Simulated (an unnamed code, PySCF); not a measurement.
Dimer: H2O (SMILES O) (first 3 atoms) with C2H2 (SMILES C#C); geometry from B3LYP-D3(BJ)/def2-TZVP.
(charge 0, multiplicity 1):
```xyz
7

O      0.085    -0.311    -0.110
H      0.944    -0.138    -0.509
H     -0.540     0.245    -0.587
C     -0.050    -0.123     3.102
C     -0.083     0.023     4.291
H     -0.019    -0.246     2.040
H     -0.114     0.148     5.346
```

Basis-set superposition error: the interaction energy with monomers in their own basis, and in the dimer's basis (counterpoise).

Programs: unnamed code (Gaussian basis) for Hartree–Fock, density functionals and correlated methods; PySCF for 6-31G* rows, M06-2X. Values without a source in brackets are computed.

| level | uncorrected (kJ/mol) | counterpoise (kJ/mol) | difference |
|---|---|---|---|
| HF/6-31G* | -13.6 | -10.7 | 2.8 |
| SVWN5/def2-TZVPPD | -19.2 | -18.9 | 0.2 |
| BLYP/def2-TZVPPD | -7.5 | -7.3 | 0.2 |
| revPBE/def2-TZVPPD | -6.2 | -5.9 | 0.2 |
| B3LYP/def2-TZVPPD | -9.5 | -9.3 | 0.2 |
| BHLYP/def2-TZVPPD | -11.5 | -11.4 | 0.1 |
| M06-2X/def2-TZVPPD | -11.4 | -11.2 | 0.2 |
| CAM-B3LYP/def2-TZVPPD | -11.6 | -11.4 | 0.2 |
| wB97M-V/def2-TZVPPD | -11.8 | -11.6 | 0.2 |
| CCSD/aug-cc-pVTZ | -12.4 | -10.5 | 1.9 |

The error is largest for HF/6-31G* (2.8 kJ/mol) and smallest for BHLYP/def2-TZVPPD (0.1 kJ/mol).

The unnamed code is a quantum-chemistry and plane-wave program.
